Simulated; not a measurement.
`OC1C=C1` → `[CH]1C=C1`• + `[OH]`•  (homolysis of the C–O bond)

Isolated molecules relaxed with PBE0-D4/def2-TZVP; ΔE leaves out vibrations. CBS: MP2 limit from def2 TZ/QZ plus the TZ coupled-cluster correction, frozen cores. This one scheme is used for every species. Functionals use def2-TZVPP. No spin–orbit coupling; open shells (•) take unrestricted orbitals. Each species was taken in one conformer, which may not be the lowest.

`OC1C=C1`:

Z-matrix (Å, degrees):
```
C
C 1 1.467
C 1 1.481 2 52.2
O 1 1.406 2 117.2 3 -108.3
H 1 1.092 2 121.0 3 107.5
H 2 1.078 1 146.1 3 176.0
H 3 1.078 1 147.6 2 -175.9
H 4 0.961 1 108.3 2 163.6
```

`[CH]1C=C1`•:

```xyz
6

C     0.114    0.629   -0.675
C    -0.560    0.119    0.504
C     0.618   -0.380    0.237
H    -0.161    0.541   -1.726
H    -1.422    0.146    1.151
H     1.412   -1.055    0.510
```

`[OH]`•:

Cartesian coordinates in Å:
```
O 0.468 -0.068 -0.113
H -0.468 0.068 0.113
```

| level | ΔE (kJ/mol) | difference from CCSD(T)/CBS |
| --- | --- | --- |
| PBE-D4 | 441.0 | 4.3 |
| revPBE-D4 | 421.5 | -15.2 |
| r2SCAN-D4 | 411.1 | -25.6 |
| B97M-V | 419.1 | -17.6 |
| ωB97M-V | 434.4 | -2.3 |
| PBE-QIDH | 428.7 | -8.0 |
| CCSD/def2-SVP | 410.8 | -25.9 |
| HF/def2-TZVPP | 269.8 | -166.9 |
| MP2/def2-TZVPP | 455.2 | 18.5 |
| HF/def2-QZVPP | 270.0 | -166.7 |
| CCSD(T)/CBS | 436.7 | 0 |

Question: What do rigid-rotor, harmonic-oscillator terms from PBE0-D4/def2-TZVP frequencies (298.15 K, 1 bar) make of the CCSD(T)/CBS value? (Best estimate.)

Answer: Computed: ΔZPE = -25.2 kJ/mol, ΔH = +417.4 kJ/mol, ΔS = 159 J/(mol·K), ΔG = +369.9 kJ/mol. Open shells count their whole term as degenerate.

Largest T1 diagnostic among the species: 0.012.

Leaving LDA and LC-ωPBE aside and taking each functional with its dispersion term where it has one, the values, not all of them listed here, spread over 49.9 kJ/mol, from BHLYP-D4 to PBE-D4. LDA lies +95.1 kJ/mol from PBE without D4, its usual overbinding. In def2-TZVPP, CCSD(T) changes the Hartree–Fock value by +154.4 kJ/mol (the triples alone add +12.6 kJ/mol) and MP2 changes it by +185.4 kJ/mol; breaking electron pairs costs correlation energy, which Hartree–Fock lacks.

CCSD(T)/CBS has its own doubt, a few kJ/mol and more with outer-core shells, so smaller differences from it don't rank the levels.

Wall-clock times of runs on species here (2 to 8 atoms): revPBE-D4/def2-TZVPP single point (3 runs), 0.46 to 1.7 s each; BHLYP-D4/def2-TZVPP single point (3 runs), 0.45 to 2.4 s each; PBE-D4/def2-TZVPP single point (3 runs), 0.61 to 2.5 s each; B97M-V/def2-TZVPP single point (3 runs), 0.96 to 6 s each; PBE0-D4/def2-TZVP relaxation (3 runs), 1.4 to 23 s each; PBE0-D4/def2-TZVP vibrational analysis (3 runs), 2.7 s to 1.7 min each. They ran on 2 to 4 threads of various AMD EPYC, Arm Neoverse and Intel Xeon processors. The hosts were shared, so the times are rough. The program was a development build.
